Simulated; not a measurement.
# Work function of the (211) face of fcc Ni at several levels of theory

No measured value is used here.

```csv
level (code),value (eV)
LDA,[?]
PBE,4.76
PBEsol,4.91
r²SCAN,4.60
```

### Question
Some entries are withheld; supply them.

### Answer

- LDA, value (eV): 5.19

Computed faces are unreconstructed. Each level is taken at its own relaxed cell. The program's density-functional and Hartree–Fock values are scalar-relativistic unless marked +SOC, with PAW data made under PBE.
